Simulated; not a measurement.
Input file:

```yaml
crystal:
  periodic: [false, false, false]
  atoms:
    - {symbol: Al, position_ang: [0.000000, 0.000000, 0.674065]}
    - {symbol: F, position_ang: [0.000000, 0.000000, -0.994493]}
    - {symbol: H, position_ang: [0.000000, -1.900804, 0.350451]}
    - {symbol: H, position_ang: [0.000000, 1.900804, 0.350450]}
basis:
  gaussian: {orbitals: cc-pVDZ}
total_charge: 1
magnetization: {spin_polarized: false, initial_magnetization: 1}
correlation: {active_space: {window: {electrons: 1, orbitals: 2}, states: [{multiplicity: 2, weights: [1, 1, 0.5]}]}}
```

```sh
$ dft run in.yaml --threads 1 --pin off --events-out ev --progress --plain --max-ram 2393MiB
```

Log:

```
767 factors; integrals over basis functions are off by at most 2.1e-7 eV
mean field evaluation 1: about -9300.1647 eV, gradient 6.8e1 eV
mean field evaluation 2: about -9300.2234 eV, gradient 6.7e1 eV
mean field evaluation 4: about -9308.0958 eV, gradient 1.5e1 eV
mean field evaluation 8: about -9308.5788 eV, gradient 3.5e-1 eV
mean field evaluation 16: about -9308.5805 eV, gradient 2.3e-3 eV
mean field evaluation 32: about -9308.6504 eV, gradient 3.7e0 eV
mean field evaluation 64: about -9306.6469 eV, gradient 1.1e-6 eV
mean field evaluation 96: about -9307.2505 eV, gradient 6.6e0 eV
mean field evaluation 128: about -9308.5787 eV, gradient 4.1e-1 eV
mean field -9308.97391992 eV, -342.0984817079 hartree, gradient 2.8e-6 eV, S^2 0.750000; 7 other end points of the search recorded, 0 dependent functions left out
reference -9308.97391992 eV, -342.0984817079 hartree; 12, 11 occupied and 30, 31 virtual orbitals, 767 factors
Error: 3 states are sought, and the space of determinants holds 2 states of this symmetry and spin
```

The run gave no result to rely on (stopped by an error).

Ran on 1 thread of Arm Neoverse V2, shared host: 0.99 s wall, 0.16 GiB peak host memory.
